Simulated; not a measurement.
We consider tetragonal perovskite KNbO₃ (high-temperature phase), described by PBE0 (PAW).

Numerical settings: plane-wave cutoff 460 eV, 6×6×6 k mesh, Fermi–Dirac smearing 0.01 eV, no spin polarisation, scalar-relativistic PAW data made under PBE.

Cell (relaxed with PBEsol):

Space group P4mm (No. 99); a = b = 3.9696 Å, c = 4.0672 Å, α = β = γ = 90.00°

```tsv
atom	site	symmetry	x	y	z
K	1b	4mm	0.5000	0.5000	0.4994
Nb	1a	4mm	0.0000	0.0000	0.0144
O	2c	2mm.	0.0000	0.5000	0.9748
O	1a	4mm	0.0000	0.0000	0.4715
```

Question: Estimate the band gap and smallest direct gap on the k points sampled that the calculation returns.

Answer: 
- band gap = 3.65 eV (on the SCF k mesh)
- smallest direct gap on the k points sampled = 4.54 eV

Note: held by symmetry at 0 K, a high-temperature phase can be a saddle point; cell and atoms aren't relaxed at this level (largest force component 0.45 eV/Å, pressure -0.8 GPa).

Spin–orbit coupling is not included.

It cost very roughly 4 core-minutes of CPU time.

The program is a code for electronic structure.
